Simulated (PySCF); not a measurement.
**UCCSD(T)/def2-TZVP run of BCl2 (SMILES Cl[B]Cl)**

Aim: the energy change on altering one bond length of BCl2 at UCCSD(T)/def2-TZVP, from 2 runs. The job is set up through a Python script.

Program for the calculation: PySCF 2.14.0.

2 further runs of the same task are left out: 2 set aside as unsound or not needed. Runs told in other sessions of the task aren't counted.

## (1) The system as given

The species is BCl2 (3 atoms), meant as a doublet with charge 0. As SMILES, `Cl[B]Cl`. The shape is that of a PBE0-D4/def2-TZVP optimisation.

Bond lengths: Cl1–B2 1.720 Å, B2–Cl3 1.720 Å. Angles: Cl1–B2–Cl3 125.4°.

## (2) The energy at UCCSD(T)/def2-TZVP

Input file run.py:

```python
# Cl[B]Cl
from pyscf import gto, cc

system = gto.M(
    atom='''
Cl     0.371500    -1.525600     0.030000
B     -0.463900    -0.050300    -0.256900
Cl     0.081500     1.511100     0.213700
''',
    max_memory=1860,
    verbose=3,
    spin=1,
    basis='def2-tzvp',
)

hf = system.UHF()
hf.conv_tol = 1e-10
hf.kernel()
if not hf.converged:
    hf = hf.newton().run(hf.mo_coeff, hf.mo_occ)

mycc = cc.CCSD(hf, frozen=11)
mycc.kernel()
e_t = mycc.ccsd_t()
energy = mycc.e_tot + e_t
print(f'total energy: {energy:.8f} hartree')
```

Launch:

```console
OMP_NUM_THREADS=1 python run.py
```

Standard output:

```text
converged SCF energy = -943.734927727017  <S^2> = 0.75581139  2S+1 = 2.005803
E(UCCSD) = -944.2116492967857  E_corr = -0.4767215697689861
UCCSD(T) correction = -0.022185630594519
total energy: -944.23383493 hartree
```

Wall time 4.1 min (1 thread of Arm Neoverse V1, shared host); peak memory 3.5 GiB.

## (3) The distorted shape, same level

Input file input.py:

```python
from pyscf import gto, scf, cc

mol = gto.M(
    atom=[
    ('Cl', (0.098814, -2.306260, -0.205288)),
    ('B', (-0.736586, -0.830960, -0.492188)),
    ('Cl', (0.081500, 1.511100, 0.213700)),
],
    verbose=3,
    basis='def2-tzvp',
    max_memory=1860,
    spin=1,
    charge=0,
)

mf = scf.UHF(mol)
mf.conv_tol = 1e-10
mf.kernel()
if not mf.converged:
    mf = mf.newton().run(mf.mo_coeff, mf.mo_occ)

mycc = cc.CCSD(mf, frozen=11)
mycc.kernel()
e_t = mycc.ccsd_t()
etot = mycc.e_tot + e_t
print(f'total energy: {etot:.8f} hartree')
```

Launch:

```console
OMP_NUM_THREADS=1 python input.py
```

Standard output:

```text
converged SCF energy = -943.646646447614  <S^2> = 0.94927152  2S+1 = 2.1902251
E(UCCSD) = -944.1213852803207  E_corr = -0.474738832706582
UCCSD(T) correction = -0.0233581308344515
total energy: -944.14474341 hartree
```

It took 4 min on 1 thread of Arm Neoverse V1, shared host; peak memory 3.5 GiB.

## (4) Outcome

At UCCSD(T)/def2-TZVP, 11 core orbitals frozen:

```
                                                                   quantity          value
                                                  first shape: total energy  -944.23383 Eh
                          first shape: dipole moment (Hartree–Fock density)         0.02 D
    first shape: HOMO energy (Hartree–Fock orbitals) (highest over α and β)       -9.87 eV
     first shape: LUMO energy (Hartree–Fock orbitals) (lowest over α and β)        1.66 eV
                  first shape: correlation energy (11 core orbitals frozen)     -498.9 mEh
                                                first shape: (T) correction     -22.19 mEh
                             first shape: ⟨S²⟩ of the reference determinant          0.756
                                                 first shape: T1 diagnostic          0.015
                                              distorted shape: total energy  -944.14474 Eh
                      distorted shape: dipole moment (Hartree–Fock density)         3.12 D
distorted shape: HOMO energy (Hartree–Fock orbitals) (highest over α and β)      -11.46 eV
 distorted shape: LUMO energy (Hartree–Fock orbitals) (lowest over α and β)       -0.27 eV
              distorted shape: correlation energy (11 core orbitals frozen)     -498.1 mEh
                                            distorted shape: (T) correction     -23.36 mEh
                         distorted shape: ⟨S²⟩ of the reference determinant          0.949
                                             distorted shape: T1 diagnostic          0.034
         energy change with the B2–Cl3 bond stretched from 1.720 to 2.579 Å       2.424 eV
```

What this shows: With the B2–Cl3 bond stretched from 1.720 to 2.579 Å the energy rises by 2.42 eV (56 kcal/mol). The first shape isn't relaxed at this level, so the change isn't measured from a minimum. Mulliken charges (first shape) of the mean-field density run from -0.12 on Cl1 to +0.24 on B2. The triples (first shape) make up 4.4 % of the correlation energy. ⟨S²⟩ (distorted shape) is 0.95 where a pure doublet has 0.75: the reference is spin-contaminated. Mulliken charges (distorted shape) of the mean-field density run from -0.22 on Cl3 to +0.26 on B2. The triples (distorted shape) make up 4.7 % of the correlation energy.
